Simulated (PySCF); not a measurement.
# Identify the compound

The spectra below were simulated for a compound C₄H₃NO₂.

¹H NMR (400 MHz, computed): δ 6.61 (d, J = 1.4 Hz, 2H), 6.29 (br, 1H).

¹³C{¹H} NMR (computed): δ 178.9 (C, 2C), 146.0 (CH, 2C).

PySCF calculation with J couplings at B3LYP/pcJ-1 (spin–dipole term only in couplings to heteroatoms), shielding tensors at B3LYP/pcSseg-2 (GIAO) and structure optimised with PBE0-D3(BJ)/def2-SVP; one conformer, relativity neglected, rapidly exchanging positions averaged, no solvent.

Chemical shifts δ = σref − σ; TMS for ¹H and ¹³C, all at this level.

Task: What is the structure?

Result: 
1. Rings plus π bonds: 4 (1 ring in the answer).
2. 2 carbon signals for 4 carbons: some carbons are equivalent by symmetry or fast rotation.
3. Carbon types of the structure: 2 × C, 2 × CH, leaving 1 H on heteroatoms.
4. δC 178.9: amide carbonyl carbon; lone-pair donation from the attached heteroatom keeps it upfield of a ketone carbonyl.
5. δC 146.0: β carbon of a C=C–C=O unit; conjugation with the carbonyl draws π density from the β position.
6. δH 6.61: hydrogen on a β carbon of a C=C–C=O unit; attached to an sp2 carbon and in the plane of the double bond.
7. δH 6.29: hydrogen on an amide-type nitrogen; exchangeable, gas-phase position.

These data were computed for Maleimide (SMILES C1(=O)C=CC(=O)N1).

The shifts were computed for this structure.

OH and NH positions are those of a molecule without intermolecular hydrogen bonds; in solution they move with solvent, concentration and temperature, and exchange usually removes their couplings. Splittings below 1 Hz are ignored in the labels, and close J values are merged. Shifts are as computed. Against solution values, carbons near 30 ppm lie about +3 ppm off and those near 130 ppm about +8 ppm. Of 1211 compounds with measured shifts, 218 miss one by over three times the rms of a fit or turn the order of signals round; such compounds aren't used in these exercises. Hydrogen bonding in solution deshields acid and N–H amide carbonyl carbons by as much as 10 ppm beyond these values.

Wall time of the runs with 10 atoms in the input: B3LYP/pcJ-1 indirect spin-spin coupling, 24 s; B3LYP/pcSseg-2 NMR shielding, 35 s. They ran on one thread (processor not recorded). This isn't a like-for-like benchmark.
